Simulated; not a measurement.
The input, for the program:

```yaml
crystal:
  periodic: [false, false, false]
  atoms:
    - {symbol: Ge, position_ang: [0.000000, 0.000000, 0.242702]}
    - {symbol: C, position_ang: [0.000000, 0.000000, -1.661850]}
    - {symbol: H, position_ang: [0.000000, 1.251837, 1.155877]}
    - {symbol: H, position_ang: [0.000000, -1.251837, 1.155877]}
basis:
  gaussian: {orbitals: "6-31G*"}
magnetization: {spin_polarized: false, initial_magnetization: 4}
correlation: {method: mp2, electrons: outside_noble_gas}
```

```sh
$ dft run in.yaml --threads 1 --pin off --events-out ev --progress --plain --max-ram 2393MiB
```

Log:

```
516 factors; integrals over basis functions are off by at most 5.7e-4 eV
mean field evaluation 1: about -57519.8674 eV, gradient 1.1e1 eV
mean field evaluation 2: about -57519.8690 eV, gradient 1.1e1 eV
mean field evaluation 4: about -57521.5318 eV, gradient 2.8e0 eV
mean field evaluation 8: about -57521.6650 eV, gradient 1.1e-1 eV
mean field -57521.66514457 eV, -2113.8822044778 hartree, gradient 5.8e-6 eV, S^2 6.000000; 0 other end points of the search recorded, 0 dependent functions left out
mean field evaluation 16: about -57521.3472 eV, gradient 4.2e0 eV
15 core orbitals not correlated: weight in the atoms' cores, before any rotation towards them, 0.999 or more for the frozen orbitals, at most 0.001 for the correlated occupied ones
reference -57521.66514457 eV, -2113.8822044778 hartree; 7, 3 occupied and 32, 36 virtual orbitals, 516 factors
second order -3.34285132 eV of doubles, -0.07365928 eV of singles
Total energy: -57525.08165516 eV, -2114.0077589264 hartree
```

Ran on 1 thread of Intel Xeon Platinum 8488C, shared host: 0.91 s wall, 0.12 GiB peak host memory.
